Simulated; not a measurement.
Input file:

```yaml
crystal:
  periodic: [false, false, false]
  atoms:
    - {symbol: In, position_ang: [0.000000, 0.017034, -0.038458]}
    - {symbol: H, position_ang: [0.000000, -1.726316, -0.276632]}
    - {symbol: H, position_ang: [0.384545, -0.107040, 2.328746]}
    - {symbol: H, position_ang: [-0.384545, -0.107040, 2.328746]}
basis:
  gaussian: {orbitals: def2-SVP}
total_charge: 1
magnetization: {spin_polarized: false, initial_magnetization: 1}
correlation: {method: fic_nevpt4_sd, electrons: outside_noble_gas, active_space: {window: {electrons: 5, orbitals: 4}}}
```

```sh
$ dft run in.yaml --threads 1 --pin off --events-out ev --progress --plain --max-ram 2393MiB
```

Output:

```
494 factors; integrals over basis functions are off by at most 5.5e-4 eV
mean field evaluation 1: about -5186.9897 eV, gradient 6.0e0 eV
mean field evaluation 2: about -5186.9934 eV, gradient 6.0e0 eV
mean field evaluation 4: about -5187.3769 eV, gradient 9.9e-1 eV
mean field evaluation 8: about -5187.4159 eV, gradient 1.3e-2 eV
mean field -5187.41588739 eV, -190.6340177049 hartree, gradient 1.7e-6 eV, S^2 0.750000; 0 other end points of the search recorded, 0 dependent functions left out
reference -5187.41588739 eV, -190.6340177049 hartree; 12, 11 occupied and 29, 30 virtual orbitals, 494 factors
state -5187.99348114 eV, -190.6552438837 hartree
state -5187.99348114 eV, -190.6552438837 hartree; corrected -5189.47940317 eV, -190.7098505111 hartree
Total energy: -5189.47940317 eV, -190.7098505111 hartree
```

Natural occupations: 1.9999 1.9627 1.0015 0.0359.

Ran on 1 thread of Intel Xeon, shared host: 2.6 s wall, 0.22 GiB peak host memory.
